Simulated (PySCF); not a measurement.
Gas-phase reaction: 2 C₄H₈ (1-butene) = C₄H₆ (butadiene) + C₄H₁₀ (n-butane)

Energies from PySCF, thermal terms from the rigid-rotor harmonic-oscillator model, ideal gas at 1 bar. 'Table' is the NASA 1993 thermochemical table (part measured, part estimated). † marks an energy on the PBE0/def2-TZVP geometry and frequencies; other levels use their own. MP2 and CCSD(T) freeze the core. All species are closed-shell singlets. MP2 isn't extrapolated to the basis-set limit. CCSD(T) isn't extrapolated to the basis-set limit.

```tsv
level	ΔH°(298 K), kJ
table	-14.7
CCSD(T)/def2-SVP†	___
HF/def2-TZVP†	___
M06-2X/def2-TZVP†	-13.0
MP2/def2-TZVPP†	-16.9
PBE0/def2-SVP†	-18.8
PBE0/def2-TZVP	___
ωB97M-V/def2-TZVP†	-12.9
ωB97X-V/def2-TZVP†	___
```

### Question
Fill in the missing entries.

### Answer

- CCSD(T)/def2-SVP†, ΔH°(298 K), kJ: -19.2
- HF/def2-TZVP†, ΔH°(298 K), kJ: -18.9
- PBE0/def2-TZVP, ΔH°(298 K), kJ: -18.6
- ωB97X-V/def2-TZVP†, ΔH°(298 K), kJ: -13.1
